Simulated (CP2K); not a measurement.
**BH2 (boron dihydride): PM6**

What is the vertical electron affinity of BH2 (boron dihydride) at PM6? 

The calculation is run with CP2K 2026.2.

2 further runs of the same task are left out: 1 that didn't finish, 1 set aside as unsound or not needed.

### Step 1. Starting point

The species is BH2 (3 atoms), meant as a doublet with charge 0. SMILES: `[BH2]`. The coordinates come from a GFN2-xTB relaxation.

Bond lengths: B1–H2 1.159 Å, B1–H3 1.160 Å. Angles: H2–B1–H3 128.3°.

### Step 2. Energy and gradient at PM6

Input file molecule.pdb:

```
HETATM    1 B    MOL A   1       0.263  -0.166   0.129  1.00  0.00           B
HETATM    2 H    MOL A   1       0.280   0.985   0.261  1.00  0.00           H
HETATM    3 H    MOL A   1      -0.543  -0.819  -0.390  1.00  0.00           H
END
```

Input file qs.inp:

```
&GLOBAL
  PROJECT qs
  RUN_TYPE ENERGY_FORCE
  PRINT_LEVEL MEDIUM
&END GLOBAL

&FORCE_EVAL
  METHOD QS
  &DFT
    CHARGE 0
    MULTIPLICITY 2
    LSD T
    &QS
      METHOD PM6
      EPS_DEFAULT 1.0E-10
      &SE
        &COULOMB
          CUTOFF [angstrom] 50
          RC_RANGE [angstrom] 0
        &END COULOMB
        &EXCHANGE
          CUTOFF [angstrom] 50
          RC_RANGE [angstrom] 0
        &END EXCHANGE
      &END SE
    &END QS
    &POISSON
      PERIODIC NONE
      POISSON_SOLVER ANALYTIC
    &END POISSON
    &SCF
      SCF_GUESS ATOMIC
      EPS_SCF 1.0E-06
      MAX_SCF 30
      &OT ON
        MINIMIZER DIIS
        PRECONDITIONER FULL_ALL
      &END OT
      &OUTER_SCF
        EPS_SCF 1.0E-06
        MAX_SCF 5
      &END OUTER_SCF
    &END SCF
    &PRINT
      &MOMENTS
        PERIODIC F
        REFERENCE COM
        MAX_MOMENT 1
      &END MOMENTS
      &MO_CUBES
        NLUMO 3
        NHOMO -1
        WRITE_CUBE F
      &END MO_CUBES
      &HIRSHFELD OFF
      &END HIRSHFELD
    &END PRINT
  &END DFT
  &SUBSYS
    &CELL
      ABC [angstrom] 10.8 11.8 10.7
      PERIODIC NONE
    &END CELL
    &TOPOLOGY
      COORD_FILE_NAME molecule.pdb
      COORD_FILE_FORMAT PDB
      CONN_FILE_FORMAT OFF
      &CENTER_COORDINATES
      &END CENTER_COORDINATES
    &END TOPOLOGY
  &END SUBSYS
  &PRINT
    &FORCES ON
    &END FORCES
  &END PRINT
&END FORCE_EVAL
```

Command:

```bash
OMP_NUM_THREADS=1 cp2k.psmp -i qs.inp -o qs.out
```

Log:

```text
CP2K| version string:                                       CP2K version 2026.2
[...]
 GLOBAL| Method name                                                        CP2K
[...]
 GLOBAL| Run type                                                   ENERGY_FORCE
[...]
                             - Atoms:                                          3
[...]
                             - Spherical basis functions:                      6
[...]
 Number of electrons:                                                          3
[...]
     1 OT DIIS     0.15E+00    0.0     0.16010588        -2.0693202925 -2.07E+00
[...]
    12 OT DIIS     0.15E+00    0.0     0.00000087        -2.9065437117 -5.12E-12
  *** SCF run converged in    12 steps ***
  Core-core repulsion energy [eV]:                             60.36642900344682
  Core Hamiltonian energy [eV]:                              -106.24547114572169
  Two-electron integral energy [eV]:                          -66.42406898449575
  Electronic energy [eV]:                                    -139.45750563796958
  Total energy [eV]:                                          -79.09107663452275
  Atomic reference energy [eV]:                                82.43382123920223
  Heat of formation [kcal/mol]:                                77.08552795350532
[...]
 SE_DIPOLE| Moment [Debye]          0.36616507      -0.23193723       0.17951031
 SE_DIPOLE| Derivative [a.u.]       0.00000000       0.00000000       0.00000000
 *** WARNING in qs_scf_post_se.F:140 :: Printing of MO cube files not ***
 *** implemented for Semi-Empirical method.                           ***
 ENERGY| Total FORCE_EVAL ( QS ) energy [hartree]             -2.906543711696654
 FORCES| Atomic forces [hartree/bohr]
 FORCES|   Atom     x               y               z               |f|
 FORCES|      1  5.75236359E-03 -4.37303428E-03  2.74239148E-03   7.72876618E-03
 FORCES|      2  6.46316535E-04  1.02636035E-02  1.45302394E-03   1.03860753E-02
 FORCES|      3 -6.39868013E-03 -5.89056919E-03 -4.19541542E-03   9.65626342E-03
 FORCES| Sum     3.46944695E-17 -1.38777878E-17  1.38777878E-17
 FORCES| Total atomic force                                       3.98609107E-17
[...]
```

Run time: 0.91 s. Hardware: 1 thread of Arm Neoverse V1, shared host.

### Step 3. The singlet anion, same level

molecule.pdb is that of step 2.

Input file job.inp:

```
&GLOBAL
    PROJECT job
    RUN_TYPE ENERGY_FORCE
    PRINT_LEVEL MEDIUM
&END GLOBAL

&FORCE_EVAL
    METHOD QUICKSTEP
    &DFT
        CHARGE -1
        &QS
            METHOD PM6
            EPS_DEFAULT 1.0E-10
            &SE
                &COULOMB
                    CUTOFF [angstrom] 50
                    RC_RANGE [angstrom] 0
                &END COULOMB
                &EXCHANGE
                    CUTOFF [angstrom] 50
                    RC_RANGE [angstrom] 0
                &END EXCHANGE
            &END SE
        &END QS
        ! cluster boundary conditions
        &POISSON
            PERIODIC NONE
            POISSON_SOLVER ANALYTIC
        &END POISSON
        ! self-consistent field
        &SCF
            SCF_GUESS ATOMIC
            EPS_SCF 1.0E-06
            MAX_SCF 80
            &DIAGONALIZATION
                ALGORITHM STANDARD
            &END DIAGONALIZATION
            &MIXING
                METHOD DIRECT_P_MIXING
                ALPHA 0.4
            &END MIXING
        &END SCF
        &PRINT
            &MOMENTS
                PERIODIC F
                REFERENCE COM
                MAX_MOMENT 1
            &END MOMENTS
            &MO ON
                ENERGIES T
                OCCUPATION_NUMBERS T
                NDIGITS 6
                &EACH
                    QS_SCF 0
                &END EACH
                ADD_LAST NUMERIC
            &END MO
            &HIRSHFELD OFF
            &END HIRSHFELD
        &END PRINT
    &END DFT
    &SUBSYS
        ! box in angstrom
        &CELL
            ABC 10.8 11.8 10.7
            PERIODIC NONE
        &END CELL
        &TOPOLOGY
            COORD_FILE_NAME molecule.pdb
            COORD_FILE_FORMAT PDB
            CONN_FILE_FORMAT OFF
            &CENTER_COORDINATES
            &END CENTER_COORDINATES
        &END TOPOLOGY
    &END SUBSYS
    ! extra output
    &PRINT
        &FORCES ON
        &END FORCES
    &END PRINT
&END FORCE_EVAL
```

Command:

```bash
OMP_NUM_THREADS=1 cp2k.psmp -i job.inp -o job.out
```

Log:

```text
CP2K| version string:                                       CP2K version 2026.2
[...]
 GLOBAL| Method name                                                        CP2K
[...]
 GLOBAL| Run type                                                   ENERGY_FORCE
[...]
                             - Atoms:                                          3
[...]
                             - Spherical basis functions:                      6
[...]
 Number of electrons:                                                          6
[...]
     1 P_Mix/Diag. 0.40E+00    0.0     0.90177694        -1.6989176749 -1.70E+00
[...]
    13 DIIS/Diag.  0.19E-06    0.0     0.00000050        -2.8900214985 -3.80E-10
  *** SCF run converged in    13 steps ***
  Core-core repulsion energy [eV]:                             60.36642900344682
  Core Hamiltonian energy [eV]:                              -127.14185081217350
  Two-electron integral energy [eV]:                          -23.73212507957005
  Electronic energy [eV]:                                    -139.00791335195851
  Total energy [eV]:                                          -78.64148434851171
  Atomic reference energy [eV]:                                82.43382123920223
  Heat of formation [kcal/mol]:                                87.45337319135827
[...]
 SE_DIPOLE| Moment [Debye]          2.04090779      -1.29228414       1.00061650
 SE_DIPOLE| Derivative [a.u.]       0.00000000       0.00000000       0.00000000
 ENERGY| Total FORCE_EVAL ( QS ) energy [hartree]             -2.890021498468180
 FORCES| Atomic forces [hartree/bohr]
 FORCES|   Atom     x               y               z               |f|
 FORCES|      1  4.69686387E-02 -3.04592940E-02  2.29512353E-02   6.05027340E-02
 FORCES|      2 -2.13630436E-02  2.02695812E-02 -9.75614176E-03   3.10228602E-02
 FORCES|      3 -2.56055951E-02  1.01897129E-02 -1.31950936E-02   3.05546599E-02
 FORCES| Sum    -1.73472348E-17  1.38777878E-17  3.46944695E-18
 FORCES| Total atomic force                                       2.24845861E-17
[...]
```

It took 0.26 s on 1 thread of Arm Neoverse V1, shared host.

### Step 4. Summary of results

At PM6:

```
                                                quantity          value
                               doublet BH2: total energy    -2.90654 Eh
                              doublet BH2: dipole moment         0.47 D
  doublet BH2: heat of formation at this unrelaxed shape  77.1 kcal/mol
                   doublet BH2: largest force on an atom     0.534 eV/Å
                             singlet anion: total energy    -2.89002 Eh
                              singlet anion: HOMO energy        0.41 eV
singlet anion: heat of formation at this unrelaxed shape  87.5 kcal/mol
                 singlet anion: largest force on an atom     3.111 eV/Å
       vertical electron affinity (to the singlet anion)      -0.450 eV
```

In words: The anion lies 0.45 eV (43.4 kJ/mol) above the neutral: the electron isn't bound at this level. The largest force (doublet BH2) is 0.53 eV/Å: the shape isn't a stationary point for this species at this level. The HOMO (singlet anion) lies at positive energy, 0.41 eV: the electron is unbound at this level or held by a compact basis; values depend on the basis.
